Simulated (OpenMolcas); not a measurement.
**NClO (nitrosyl chloride), step by step**

We compute a single-point energy (HF/STO-3G), then a single-point energy (CASSCF(2,2)/STO-3G), then a single-point energy (CASPT2(2,2)/STO-3G), then a single-point energy (SC-NEVPT2(2,2)/STO-3G), then a single-point energy (MRCI(2,2)/STO-3G) of NClO (nitrosyl chloride). 

The results are computed with OpenMolcas 26.06.

2 further runs of the same task are left out: 1 for a known fault of the program, 1 set aside as unsound or not needed.

**1. Starting point**

NClO has 3 atoms, charge 0, and is taken as a singlet. SMILES: `O=NCl`. Geometry: relaxed at PBE0-D4/def2-TZVP.

Bond lengths: O1–N2 1.127 Å, N2–Cl3 1.944 Å. Angles: O1–N2–Cl3 113.9°.

**2. A single-point energy at HF/STO-3G (run 1)**

step1.input reads:

```
* ClNO Hartree-Fock

&GATEWAY
 BASLIB=$CurrDir
 COORD
 3
 angstrom
 O        1.000080      -0.338330       0.513880
 N        0.052050      -0.599550      -0.035840
 Cl      -1.052130       0.937900      -0.478040
 BASIS=STO-3G
 GROUP=NoSym

&SEWARD

&SCF
 PRORBITALS=1 1
```

The basis set STO-3G is read from a file made from the Basis Set Exchange's data (not shown).

On the command line:

```
$ export MOLCAS_MEM=1860
$ pymolcas step1.input > step1.log
```

Output, cut to the lines that bear on the results:

```text
--- Start Module: gateway ---
[...]
--- Stop Module: gateway /rc=_RC_ALL_IS_WELL_ ---
--- Start Module: seward ---
[...]
      Basis functions           19
--- Stop Module: seward /rc=_RC_ALL_IS_WELL_ ---
--- Start Module: scf ---
[...]
       Convergence after  12 Iterations
[...]
::    Total SCF energy                               -582.0589294994
[...]
      Total spin, S                                     0.0000000000
[...]
      Total electronic charge=   32.000000
      Total            charge=   -0.000000
[...]
      Dipole Moment (debye):
      Origin of the operator (angstrom)=   -0.3089    0.2923   -0.1385
                   X=  1.7463E+00               Y= -1.4030E+00               Z=  8.0995E-01           Total=  2.3820E+00
      Quadrupole Moment (debye*angstrom):
[...]
--- Stop Module: scf /rc=_RC_ALL_IS_WELL_ ---
[...]
```

Run time: 1.6 s. Hardware: 1 thread of Arm Neoverse V1, shared host; peak memory 0.37 GiB.

**3. A single-point energy at CASSCF(2,2)/STO-3G (run 2)**

step2.input reads:

```
* ClNO CASSCF

&GATEWAY
  BasLib
  $CurrDir
  Coord
  3
  angstrom
  O        1.000080      -0.338330       0.513880
  N        0.052050      -0.599550      -0.035840
  Cl      -1.052130       0.937900      -0.478040
  Basis
  STO-3G
  Group
  NoSym

&SEWARD

&RASSCF
  FileOrb
  $CurrDir/step1.ScfOrb
  Spin
  1
  Nactel
  2 0 0
  Inactive
  15
  Ras2
  2
  OrbListing
  Nothing
  OrbAppear
  Compact
```

The basis set STO-3G is read from a file made from the Basis Set Exchange's data (not shown).

On the command line:

```
$ export MOLCAS_MEM=1860
$ pymolcas step2.input > step2.log
```

Output, cut to the lines that bear on the results:

```text
--- Start Module: gateway ---
[...]
--- Stop Module: gateway /rc=_RC_ALL_IS_WELL_ ---
--- Start Module: seward ---
[...]
      Basis functions           19
--- Stop Module: seward /rc=_RC_ALL_IS_WELL_ ---
--- Start Module: rasscf ---
[...]
      Number of active orbitals                  2
[...]
      Spin quantum number                      0.0
[...]
      Active orbitals                            2
[...]
      Number of CSFs                             3
[...]
      Number of root(s) required                 1
[...]
      Convergence after 15 iterations
[...]
      printout of CI-coefficients larger than  0.05 for root  1
      energy=    -582.065424
      conf/sym  11     Coeff  Weight
             1  20   0.99712 0.99425
             3  02  -0.07584 0.00575
      Natural orbitals and occupation numbers for root  1
      sym 1:   1.988497   0.011503
      ************************************************************************************************************************
      *                                                    Final results                                                     *
[...]
::    RASSCF root number  1 Total energy:   -582.06542362
[...]
      Total electronic charge=   32.000000
      Total            charge=   -0.000000
[...]
      Dipole Moment (debye):
      Origin of the operator (angstrom)=   -0.3089    0.2923   -0.1385
                   X=  1.7379E+00               Y= -1.4333E+00               Z=  8.0207E-01           Total=  2.3912E+00
      Quadrupole Moment (debye*angstrom):
[...]
--- Stop Module: rasscf /rc=_RC_ALL_IS_WELL_ ---
[...]
```

Run time: 1.8 s. Hardware: 1 thread of Arm Neoverse V1, shared host; peak memory 0.37 GiB.

**4. The energy at CASPT2(2,2)/STO-3G (run 3)**

step3.inp reads:

```
* ClNO CASPT2

&GATEWAY
 BASLIB=$CurrDir
 COORD
 3
 angstrom
 O        1.000080      -0.338330       0.513880
 N        0.052050      -0.599550      -0.035840
 Cl      -1.052130       0.937900      -0.478040
 BASIS=STO-3G
 GROUP=NoSym

&SEWARD

&RASSCF
 FILEORB=$CurrDir/step2.RasOrb
 SPIN=1
 NACTEL=2 0 0
 INACTIVE=15
 RAS2=2
 ORBLISTING=Nothing
 ORBAPPEAR=Compact

&CASPT2
 IMAGINARY=0.1
 FROZEN=7
```

The basis set STO-3G is read from a file made from the Basis Set Exchange's data (not shown).

On the command line:

```
$ export MOLCAS_MEM=1860
$ pymolcas step3.inp > step3.log
```

Output, cut to the lines that bear on the results:

```text
--- Start Module: gateway ---
[...]
--- Stop Module: gateway /rc=_RC_ALL_IS_WELL_ ---
[...]
      Basis functions           19
[...]
--- Start Module: rasscf ---
[...]
      Number of active orbitals                  2
[...]
      Spin quantum number                      0.0
[...]
      Active orbitals                            2
[...]
      Number of CSFs                             3
[...]
      Number of root(s) required                 1
[...]
      Convergence after  4 iterations
[...]
      printout of CI-coefficients larger than  0.05 for root  1
      energy=    -582.065424
      conf/sym  11     Coeff  Weight
             1  20   0.99712 0.99425
             3  02  -0.07584 0.00575
      Natural orbitals and occupation numbers for root  1
      sym 1:   1.988497   0.011503
      ************************************************************************************************************************
      *                                                    Final results                                                     *
[...]
::    RASSCF root number  1 Total energy:   -582.06542362
[...]
      Total electronic charge=   32.000000
      Total            charge=   -0.000000
[...]
      Dipole Moment (debye):
      Origin of the operator (angstrom)=   -0.3089    0.2923   -0.1385
                   X=  1.7379E+00               Y= -1.4333E+00               Z=  8.0207E-01           Total=  2.3912E+00
      Quadrupole Moment (debye*angstrom):
[...]
--- Stop Module: rasscf /rc=_RC_ALL_IS_WELL_ ---
--- Start Module: caspt2 ---
[...]
 ###    WARNING: User changed nr of frozen orbitals.                         ###
 ###############################################################################
[...]
      E2 (Variational):          -0.1412854794
      Total energy:            -582.2067090967
[...]
      Reference weight:           0.92999
[...]
::    CASPT2 Root  1     Total energy:   -582.20670910
[...]
--- Stop Module: caspt2 /rc=_RC_ALL_IS_WELL_ ---
[...]
```

Wall time 1.7 s (1 thread of Arm Neoverse V1, shared host); peak memory 0.37 GiB.

**5. A single-point energy at SC-NEVPT2(2,2)/STO-3G (run 4)**

step4.input reads:

```
* ClNO NEVPT2

&GATEWAY
  BasLib=$CurrDir
  Coord
  3
  angstrom
  O        1.000080      -0.338330       0.513880
  N        0.052050      -0.599550      -0.035840
  Cl      -1.052130       0.937900      -0.478040
  Basis=STO-3G
  Group=NoSym

&SEWARD

&RASSCF
  FileOrb=$CurrDir/step2.RasOrb
  Spin=1
  Nactel=2 0 0
  Inactive=15
  Ras2=2
  OrbListing=Nothing
  OrbAppear=Compact

&CASPT2
  SC-NEVPT2
  Frozen=7
```

The basis set STO-3G is read from a file made from the Basis Set Exchange's data (not shown).

On the command line:

```
$ export MOLCAS_MEM=1860
$ pymolcas step4.input > step4.log
```

Output, cut to the lines that bear on the results:

```text
--- Start Module: gateway ---
[...]
--- Stop Module: gateway /rc=_RC_ALL_IS_WELL_ ---
[...]
      Basis functions           19
[...]
--- Start Module: rasscf ---
[...]
      Number of active orbitals                  2
[...]
      Spin quantum number                      0.0
[...]
      Active orbitals                            2
[...]
      Number of CSFs                             3
[...]
      Number of root(s) required                 1
[...]
      Convergence after  4 iterations
[...]
      printout of CI-coefficients larger than  0.05 for root  1
      energy=    -582.065424
      conf/sym  11     Coeff  Weight
             1  20   0.99712 0.99425
             3  02  -0.07584 0.00575
      Natural orbitals and occupation numbers for root  1
      sym 1:   1.988497   0.011503
      ************************************************************************************************************************
      *                                                    Final results                                                     *
[...]
::    RASSCF root number  1 Total energy:   -582.06542362
[...]
      Total electronic charge=   32.000000
      Total            charge=   -0.000000
[...]
      Dipole Moment (debye):
      Origin of the operator (angstrom)=   -0.3089    0.2923   -0.1385
                   X=  1.7379E+00               Y= -1.4333E+00               Z=  8.0207E-01           Total=  2.3912E+00
      Quadrupole Moment (debye*angstrom):
[...]
--- Stop Module: rasscf /rc=_RC_ALL_IS_WELL_ ---
--- Start Module: caspt2 ---
[...]
 ###    WARNING: User changed nr of frozen orbitals.                         ###
 ###############################################################################
[...]
      E2 (Variational):          -0.1328882555
[...]
      E2 (Variational):          -0.1328863765
      Total energy:            -582.1983099939
[...]
      Reference weight:           0.93820
[...]
::    SC-NEVPT2 Root  1     Total energy:   -582.19830999
[...]
--- Stop Module: caspt2 /rc=_RC_ALL_IS_WELL_ ---
[...]
```

It took 1.7 s on 1 thread of Arm Neoverse V1, shared host; peak memory 0.37 GiB.

**6. The energy at MRCI(2,2)/STO-3G (run 5)**

step5.inp reads:

```
* ClNO MRCI
>>> EXPORT MOLCAS_PRINT=2

&GATEWAY
  BasLib=$CurrDir
  Coord
  3
  angstrom
  O        1.000080      -0.338330       0.513880
  N        0.052050      -0.599550      -0.035840
  Cl      -1.052130       0.937900      -0.478040
  Basis=STO-3G
  Group=NoSym

&SEWARD

&RASSCF
  FileOrb=$CurrDir/step2.RasOrb
  Spin=1
  Nactel=2 0 0
  Inactive=15
  Ras2=2
  OrbListing=Nothing
  OrbAppear=Compact

&MOTRA
  LumOrb
  Frozen=7

&GUGA
  Electrons=18
  Spin=1
  Inactive=8
  Active=2
  CIAll=1

&MRCI
  SDCI
```

The basis set STO-3G is read from a file made from the Basis Set Exchange's data (not shown).

On the command line:

```
$ export MOLCAS_MEM=1860
$ pymolcas step5.inp > step5.log
```

Output, cut to the lines that bear on the results:

```text
--- Start Module: gateway ---
[...]
--- Stop Module: gateway /rc=_RC_ALL_IS_WELL_ ---
[...]
      Basis functions           19
[...]
      Number of active orbitals                  2
[...]
      Spin quantum number                      0.0
[...]
      Active orbitals                            2
[...]
      Number of CSFs                             3
[...]
      Number of root(s) required                 1
[...]
      Convergence after  4 iterations
[...]
      printout of CI-coefficients larger than  0.05 for root  1
      energy=    -582.065424
      conf/sym  11     Coeff  Weight
             1  20   0.99712 0.99425
             3  02  -0.07584 0.00575
      Natural orbitals and occupation numbers for root  1
      sym 1:   1.988497   0.011503
      ************************************************************************************************************************
      *                                                    Final results                                                     *
[...]
::    RASSCF root number  1 Total energy:   -582.06542362
[...]
      Dipole Moment (debye):
      Origin of the operator (angstrom)=   -0.3089    0.2923   -0.1385
                   X=  1.7379E+00               Y= -1.4333E+00               Z=  8.0207E-01           Total=  2.3912E+00
      Quadrupole Moment (debye*angstrom):
[...]
      *** WARNING: Default frozen orbitals is overwritten by user input.
      *** Default values:   7
[...]
--- Start Module: guga ---
[...]
--- Stop Module: guga /rc=_RC_ALL_IS_WELL_ ---
--- Start Module: mrci ---
[...]
       (But an ACPF correction will be computed)
       USE THE DEFAULT ACPF G-VALUE GFAC=  0.11111111111111110
[...]
                      CI ENERGY:  -582.21636115
[...]
                ACPF CORRECTION:    -0.01443724
[...]
      Total electronic charge=   32.000000
      Total            charge=   -0.000000
[...]
     ACPF CORRECTION:     -0.01443724
[...]
  CI State   1     Total energy:   -582.21636115     QDav:     -0.01643844     QACPF:     -0.01443724
[...]
--- Stop Module: mrci /rc=_RC_ALL_IS_WELL_ ---
[...]
```

Wall time 1.9 s (1 thread of Arm Neoverse V1, shared host); peak memory 0.37 GiB.

**7. Summary of results**

| quantity | value |
| --- | --- |
| run 1, HF/STO-3G: total energy | -582.05893 Eh |
| run 1, HF/STO-3G: dipole moment | 2.38 D |
| run 1, HF/STO-3G: HOMO energy | -9.44 eV |
| run 1, HF/STO-3G: LUMO energy | 4.00 eV |
| run 1, HF/STO-3G: HOMO–LUMO gap | 13.44 eV |
| run 2, CASSCF(2,2)/STO-3G: total energy | -582.06542 Eh |
| run 2, CASSCF(2,2)/STO-3G: dipole moment (CASSCF density) | 2.39 D |
| run 3, CASPT2(2,2)/STO-3G: total energy | -582.20671 Eh |
| run 3, CASPT2(2,2)/STO-3G: dipole moment (CASSCF density) | 2.39 D |
| run 4, SC-NEVPT2(2,2)/STO-3G: total energy | -582.19831 Eh |
| run 4, SC-NEVPT2(2,2)/STO-3G: dipole moment (CASSCF density) | 2.39 D |
| run 5, MRCI(2,2)/STO-3G: total energy | -582.21636 Eh |
| run 5, MRCI(2,2)/STO-3G: dipole moment (CASSCF density) | 2.39 D |

What this shows: Mulliken charges (run 1, HF/STO-3G) run from -0.22 on Cl3 to +0.22 on N2. Mulliken charges (run 5, MRCI(2,2)/STO-3G) of the CASSCF density run from -0.23 on Cl3 to +0.22 on N2.
